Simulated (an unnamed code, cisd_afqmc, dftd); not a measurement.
Species: Cl2, charge 0, singlet. Cl2 (SMILES ClCl).
B3LYP-D3(BJ)/def2-TZVP minimum from the unnamed code:
```xyz
2

Cl     0.0000     0.0000    -1.0068
Cl     0.0000     0.0000     1.0068
```
Charge 0, spin multiplicity 1.

Property: enthalpy of formation at 298 K (by atomisation, with harmonic B3LYP-D3(BJ) thermal terms and the atoms' measured values of the G2/97 table; no spin-orbit terms), in kJ/mol. Radicals and triplets start from unrestricted determinants; spin-orbit coupling is neglected. Correlated methods leave the cores frozen. Rows without X2C or -DK are non-relativistic. AFQMC/CISD: phaseless, guided by CISD from CCSD amplitudes; bars are statistical, one sigma. Outlying blocks are dropped, and bars are widened where a walk drifts. Over all cases where full CI ran beside it in this data, AFQMC minus full CI had a median of +0.1 mEh and passed +0.4 mEh in a tenth of the cases. CBS(X,Y): correlation extrapolated as X^-3, Hartree-Fock from the larger set (Q,5: extrapolated as (X+1)exp(-9√X)). A bracket is a step between two methods taken in the basis named. Functionals run without relativity, which enters their misses. 'core' is core correlation in cc-pwCVTZ (1s frozen past Ne), 'X2C' scalar relativity in cc-pVTZ-DK, both at CCSD(T).

Measured: 0.0 kcal/mol, 0.0 kJ/mol (Active Thermochemical Tables 1.112 (ions: stationary electron), as tabulated in the package chemicals); atomic spin-orbit terms, which the calculations lack, would raise the computed values.

```json
[
 {"level": "HF/cc-pV(Q+d)Z", "program": "unnamed code", "enthalpy of formation at 298 K (kJ/mol)": "163.9", "error against that value": "163.9"},
 {"level": "HF/CBS(cc-pV(Q+d)Z,cc-pV(5+d)Z)", "program": "unnamed code", "enthalpy of formation at 298 K (kJ/mol)": "163.0", "error against that value": "163.0"},
 {"level": "PBE0-D3(BJ)/def2-TZVPD", "program": "unnamed code + dftd3", "enthalpy of formation at 298 K (kJ/mol)": "-8.6", "error against that value": "-8.6"},
 {"level": "MP2/cc-pV(D+d)Z", "program": "unnamed code", "enthalpy of formation at 298 K (kJ/mol)": "50.0", "error against that value": "50.0"},
 {"level": "CCSDT(Q)/cc-pV(D+d)Z", "program": "unnamed code", "enthalpy of formation at 298 K (kJ/mol)": "59.4", "error against that value": "59.4"},
 {"level": "CCSDT(Q)/cc-pV(Q+d)Z", "program": "unnamed code", "enthalpy of formation at 298 K (kJ/mol)": "4.7", "error against that value": "4.7"},
 {"level": "CCSD(T)/CBS(cc-pV(Q+d)Z,cc-pV(5+d)Z) + [AFQMC/CISD - CCSD(T)]/cc-pV(D+d)Z + core + X2C", "program": "unnamed code + cisd_afqmc", "enthalpy of formation at 298 K (kJ/mol)": "-8.9 ± 1.3", "error against that value": "-8.9"},
 {"level": "CCSD(T)/CBS(cc-pV(Q+d)Z,cc-pV(5+d)Z) + [CCSDT(Q) - CCSD(T)]/cc-pV(Q+d)Z + [CCSDTQ - CCSDT(Q)]/cc-pV(D+d)Z + core + X2C", "program": "unnamed code", "enthalpy of formation at 298 K (kJ/mol)": "-7.6", "error against that value": "-7.6"}
]
```
